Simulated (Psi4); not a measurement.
# PBE/def2-TZVP (density fitting with cc-pvtz-jkfit, sweep point 4) run of C2H3ClO (acetyl chloride)

What is the vertical electron affinity of C2H3ClO (acetyl chloride) at PBE/def2-TZVP (density fitting with cc-pvtz-jkfit, sweep point 4)? 

Program for the calculation: Psi4 1.11.

5 further runs of the same task are left out: 5 that didn't finish.

**1. Starting point**

C2H3ClO has 7 atoms, charge 0, and is taken as a singlet. SMILES: `CC(=O)Cl`. Geometry: relaxed at PBE0-D4/def2-TZVP.

Bond lengths: C1–C2 1.491 Å, C2–O3 1.179 Å, C2–Cl4 1.794 Å, C1–H5 1.089 Å, C1–H6 1.091 Å, C1–H7 1.091 Å. Angles: C1–C2–O3 127.8°, C1–C2–Cl4 111.8°, O3–C2–Cl4 120.4°, C2–C1–H5 109.4°, C2–C1–H6 109.4°, C2–C1–H7 109.4°, H5–C1–H6 110.6°, H5–C1–H7 110.6°, H6–C1–H7 107.3°.

**2. A single-point energy at PBE/def2-TZVP (density fitting with cc-pvtz-jkfit, sweep point 4)**

Contents of job.dat:

```
memory 1600 MB

molecule {
  0 1
  C      0.144710     0.666770     0.108700
  C      0.017280    -0.815930     0.021550
  O      0.681540    -1.630880     0.555040
  Cl    -1.337090    -1.306820    -1.047030
  H      0.973300     0.921250     0.767410
  H     -0.788440     1.089970     0.484050
  H      0.308710     1.075650    -0.889730
  symmetry c1
}

set basis def2-TZVP
set puream true
set scf_type df
set dft_radial_points 99
set dft_spherical_points 590
set df_basis_scf cc-pvtz-jkfit

E = energy('pbe')
```

Started as:

```bash
$ psi4 -i job.dat -o job.out -n 1
```

job.out:

```text
[...]
  Running in c1 symmetry.
[...]
  Nuclear repulsion =  149.658224700313241
[...]
  Multiplicity = 1
[...]
  Nalpha       = 20
  Nbeta        = 20
[...]
    Number of basis functions: 148
[...]
   @DF-RKS iter   1:  -612.71464126931312    6.25532e-02   6.79372e-03 ADIIS/DIIS
[...]
   @DF-RKS iter  10:  -613.16187020890061   -4.51108e-08   4.13950e-07 DIIS
[...]
    Orbital Energies [Eh]
    ---------------------
    Doubly Occupied:
       1A   -100.663093     2A    -18.780657     3A    -10.027995
       4A     -9.916237     5A     -9.177818     6A     -7.000101
       7A     -6.992258     8A     -6.990489     9A     -1.011709
      10A     -0.782137    11A     -0.699617    12A     -0.510669
      13A     -0.449444    14A     -0.437245    15A     -0.426221
      16A     -0.379149    17A     -0.363830    18A     -0.291087
      19A     -0.284390    20A     -0.258461
[...]
  @DF-RKS Final Energy:  -613.16187020890061
   => Energetics <=
    Nuclear Repulsion Energy =            149.6582247003132409
    One-Electron Energy =               -1140.3604092275779749
    Two-Electron Energy =                 425.9689256309397933
    DFT Exchange-Correlation Energy =     -48.4286113125755975
    Empirical Dispersion Energy =           0.0000000000000000
    VV10 Nonlocal Energy =                  0.0000000000000000
    Total Energy =                       -613.1618702089006092
[...]
 Multipole Moments:
 ------------------------------------------------------------------------------------
     Multipole            Electronic (a.u.)      Nuclear  (a.u.)        Total (a.u.)
 ------------------------------------------------------------------------------------
 L = 1.  Multiply by 2.5417464519 to convert [e a0] to [Debye]
 Dipole X            :         -2.4852157            2.5048252            0.0196095
 Dipole Y            :         -4.7481773            5.8006042            1.0524269
 Dipole Z            :         -1.9241279            1.9296136            0.0054856
 Magnitude           :                                                    1.0526239
[...]
```

Wall time 25 s (1 thread of Intel Xeon at 2.70GHz, shared host); peak memory 0.97 GiB.

**3. The doublet anion at the same level**

Contents of input.in:

```
memory 1600 MB

molecule {
  -1 2
  C      0.144710     0.666770     0.108700
  C      0.017280    -0.815930     0.021550
  O      0.681540    -1.630880     0.555040
  Cl    -1.337090    -1.306820    -1.047030
  H      0.973300     0.921250     0.767410
  H     -0.788440     1.089970     0.484050
  H      0.308710     1.075650    -0.889730
  symmetry c1
}

set basis def2-TZVP
set reference uks
set puream true
set scf_type df
set dft_radial_points 99
set dft_spherical_points 590
set df_basis_scf cc-pvtz-jkfit
set maxiter 100

energy("pbe")
```

Started as:

```bash
$ psi4 -n 1 input.in input.out
```

input.out:

```text
[...]
  Running in c1 symmetry.
[...]
  Nuclear repulsion =  149.658224700313241
[...]
  Multiplicity = 2
[...]
  Nalpha       = 21
  Nbeta        = 20
[...]
    Number of basis functions: 148
[...]
   @DF-UKS iter   1:  -612.39827704594609    3.78917e-01   8.29786e-03 DIIS/ADIIS
[...]
   @DF-UKS iter  12:  -613.11429507509854   -2.31056e-08   4.06218e-07 DIIS
[...]
   @S^2 Observed:                7.527430779E-01
[...]
    Orbital Energies [Eh]
    ---------------------
    Alpha Occupied:
       1A   -100.428132     2A    -18.477285     3A     -9.705241
       4A     -9.692084     5A     -8.942671     6A     -6.763741
       7A     -6.757017     8A     -6.756709     9A     -0.725971
      10A     -0.541028    11A     -0.463926    12A     -0.267779
      13A     -0.205309    14A     -0.198320    15A     -0.172275
      16A     -0.138948    17A     -0.115630    18A     -0.059945
      19A     -0.057991    20A     -0.001064    21A      0.171516
    Alpha Virtual:
      22A      0.185443    23A      0.223613    24A      0.254737
      25A      0.257322    26A      0.289696    27A      0.338378
[...]
  @DF-UKS Final Energy:  -613.11429507509854
   => Energetics <=
    Nuclear Repulsion Energy =            149.6582247003132409
    One-Electron Energy =               -1150.2717675256990333
    Two-Electron Energy =                 436.2564196046920983
    DFT Exchange-Correlation Energy =     -48.7571718544049162
    Empirical Dispersion Energy =           0.0000000000000000
    VV10 Nonlocal Energy =                  0.0000000000000000
    Total Energy =                       -613.1142950750985392
[...]
 Multipole Moments:
 ------------------------------------------------------------------------------------
     Multipole            Electronic (a.u.)      Nuclear  (a.u.)        Total (a.u.)
 ------------------------------------------------------------------------------------
 L = 1.  Multiply by 2.5417464519 to convert [e a0] to [Debye]
 Dipole X            :         -2.9245319            2.5048252           -0.4197067
 Dipole Y            :         -5.2988380            5.8006042            0.5017662
 Dipole Z            :         -2.2625027            1.9296136           -0.3328891
 Magnitude           :                                                    0.7339879
[...]
```

It took 53 s on 1 thread of Intel Xeon at 2.70GHz, shared host; peak memory 0.97 GiB.

**4. Results**

At PBE/def2-TZVP (density fitting with cc-pvtz-jkfit, sweep point 4):

| quantity | value |
| --- | --- |
| singlet C2H3ClO: total energy | -613.16187 Eh |
| singlet C2H3ClO: dipole moment | 2.68 D |
| singlet C2H3ClO: HOMO energy | -7.03 eV |
| singlet C2H3ClO: LUMO energy | -2.13 eV |
| singlet C2H3ClO: HOMO–LUMO gap | 4.90 eV |
| doublet anion: total energy | -613.11430 Eh |
| doublet anion: HOMO energy (highest over α and β) | 4.67 eV |
| doublet anion: LUMO energy (lowest over α and β) | 5.05 eV |
| doublet anion: ⟨S²⟩ | 0.753 |
| vertical electron affinity (to the doublet anion) | -1.295 eV |

**Reading.** The anion lies 1.29 eV (125 kJ/mol) above the neutral: the electron isn't bound at this level, and such a value depends on the basis. Without diffuse functions anions come out too high. The HOMO (doublet anion) lies at positive energy, 4.67 eV, as semi-local functionals often give for anions; only total energies tell whether the electron is bound.
